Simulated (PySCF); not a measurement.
# AlNH5F (SMILES [NH3+][AlH2-][F]) at 5 levels

Wanted: a comparison of 5 runs (CCSD(T)/STO-3G, CCSD(T)/3-21G, CCSD(T)/6-31G*, CCSD(T)/6-31+G*, CCSD(T)/6-311+G**) of AlNH5F. 

Program for the calculation: PySCF 2.14.0.

### Step 1. The structure to begin with

AlNH5F has 8 atoms, charge 0, and is taken as a singlet. SMILES: `[NH3+][AlH2-][F]`. The shape comes from GFN2-xTB, which is rough for such elements, and wasn't checked as a minimum.

Bond lengths: N1–Al2 2.077 Å, Al2–F3 1.661 Å, N1–H4 1.018 Å, N1–H5 1.015 Å, N1–H6 1.018 Å, Al2–H7 1.544 Å, Al2–H8 1.544 Å. Some angles: N1–Al2–F3 94.4°, N1–Al2–H7 100.8°, N1–Al2–H8 100.7°, F3–Al2–H7 116.7°, F3–Al2–H8 116.6°, Al2–N1–H4 108.1°, Al2–N1–H5 115.4°, Al2–N1–H6 108.1°, H7–Al2–H8 119.9°, H4–N1–H5 108.5°.

### Step 2. A single-point energy at CCSD(T)/STO-3G (run 1)

job.py reads:

```python
from pyscf import gto, cc

system = gto.Mole()
system.atom = '''
N     -1.087405     1.468185    -0.430631
Al     1.079544    -1.696407     0.399261
F      3.349351    -0.066877     1.828915
H     -0.015118     2.667481    -1.486950
H     -2.722699     1.122875    -1.371639
H     -1.509060     2.354693     1.224580
H      1.661164    -2.677496    -2.286399
H     -0.755777    -3.172472     2.122843
'''
system.verbose = 3
system.basis = 'sto-3g'
system.unit = 'bohr'
system.max_memory = 1860
system.charge = 0
system.build()

mf = system.RHF()
mf.conv_tol = 1e-10
mf.kernel()
if not mf.converged:
    mf = mf.newton().run(mf.mo_coeff, mf.mo_occ)

mycc = cc.CCSD(mf, frozen=7)
mycc.kernel()
e_t = mycc.ccsd_t()
e_tot = mycc.e_tot + e_t
print('E(%s) = %.9f' % ('CCSD(T)', e_tot))
```

The run is started by

```console
OMP_NUM_THREADS=1 python job.py
```

Log:

```text
converged SCF energy = -393.747163147511
E(CCSD) = -393.8750183396293  E_corr = -0.1278551921185927
CCSD(T) correction = -0.00220324373971923
E(CCSD(T)) = -393.877221583
```

It took 0.56 s on 1 thread of Intel Xeon 6975P-C (Granite Rapids), shared host; peak memory 0.12 GiB.

### Step 3. A single-point energy at CCSD(T)/3-21G (run 2)

mol.xyz reads:

```xyz
8

N     -0.575430     0.776930    -0.227880
Al     0.571270    -0.897700     0.211280
F      1.772400    -0.035390     0.967820
H     -0.008000     1.411570    -0.786860
H     -1.440790     0.594200    -0.725840
H     -0.798560     1.246050     0.648020
H      0.879050    -1.416870    -1.209910
H     -0.399940    -1.678800     1.123360
```

calc.py reads:

```python
from pyscf import gto, scf, cc

mol = gto.M(
    atom='mol.xyz',
    max_memory=1860,
    verbose=3,
    basis='3-21g',
)

myscf = scf.RHF(mol)
myscf.conv_tol = 1e-10
myscf.kernel()
if not myscf.converged:
    myscf = myscf.newton().run(myscf.mo_coeff, myscf.mo_occ)

mycc = cc.CCSD(myscf, frozen=7)
mycc.kernel()
e_t = mycc.ccsd_t()
energy = mycc.e_tot + e_t
print('Final energy', energy)
```

The run is started by

```console
OMP_NUM_THREADS=1 python calc.py
```

Log:

```text
converged SCF energy = -396.644856107362
E(CCSD) = -396.9370241769053  E_corr = -0.2921680695433257
CCSD(T) correction = -0.00414925326735651
Final energy -396.9411734301727
```

It took 0.72 s on 1 thread of Intel Xeon 6975P-C (Granite Rapids), shared host; peak memory 0.12 GiB.

Runs 3 to 4 aren't shown in full; the table further down has their settings and results.

### Step 4. A single-point energy at CCSD(T)/6-311+G(d,p) (run 5)

input.xyz reads:

```xyz
8
AlFH5N
N     -0.575430     0.776930    -0.227880
Al     0.571270    -0.897700     0.211280
F      1.772400    -0.035390     0.967820
H     -0.008000     1.411570    -0.786860
H     -1.440790     0.594200    -0.725840
H     -0.798560     1.246050     0.648020
H      0.879050    -1.416870    -1.209910
H     -0.399940    -1.678800     1.123360
```

calc.py reads:

```python
# [NH3+][AlH2-][F]
from pyscf import gto, scf, cc

mol = gto.M(
    atom='input.xyz',
    basis='6-311+g**',
    charge=0,
    max_memory=1860,
    verbose=4,
)

mf = scf.RHF(mol)
mf.conv_tol = 1e-10
mf.kernel()
if not mf.converged:
    mf = mf.newton().run(mf.mo_coeff, mf.mo_occ)

mycc = cc.CCSD(mf, frozen=7)
mycc.kernel()
e_t = mycc.ccsd_t()
energy = mycc.e_tot + e_t
print('Final energy', energy)
```

The run is started by

```console
OMP_NUM_THREADS=1 python calc.py
```

Log:

```text
PySCF version 2.14.0

[... 62 lines left out ...]
converged SCF energy = -398.872932608535
[... 12 lines left out ...]
Init t2, MP2 energy = -399.358287931128  E_corr(MP2) -0.485355322592829
[... 12 lines left out ...]
CCSD converged
[... 2 lines left out ...]
Final energy -399.3971908104327
```

Wall time 17 s (1 thread of Intel Xeon 6975P-C (Granite Rapids), shared host); peak memory 0.69 GiB.

### Step 5. All runs side by side

```csv
run,level,energy (Eh),dipole moment (D) of the reference,HOMO energy (eV),LUMO energy (eV),wall time
1,CCSD(T)/STO-3G,-393.877222,5.27,-7.41,13.85,0.56 s
2,CCSD(T)/3-21G,-396.941173,5.99,-10.58,3.88,0.72 s
3,CCSD(T)/6-31G* (spherical functions),-399.225701,5.65,-10.75,3.26,1.8 s
4,CCSD(T)/6-31+G* (spherical functions),-399.246426,5.63,-10.90,1.21,3.3 s
5,CCSD(T)/6-311+G**,-399.397191,5.61,-10.93,1.06,17 s
```

### Step 6. Outcome

| quantity | value |
| --- | --- |
| run 5: total energy | -399.39719 Eh |
| run 5: dipole moment (Hartree–Fock density) | 5.61 D |
| run 5: HOMO energy (Hartree–Fock orbitals) | -10.93 eV |
| run 5: LUMO energy (Hartree–Fock orbitals) | 1.06 eV |
| run 5: HOMO–LUMO gap (Hartree–Fock orbitals) | 11.99 eV |
| run 5: correlation energy (7 core orbitals frozen) | -524.3 mEh |
| run 5: (T) correction | -11.78 mEh |
| run 5: T1 diagnostic | 0.011 |

In words: In run 1 the basis is minimal, so the values are rough. All runs together took 24 s, the longest 17 s.
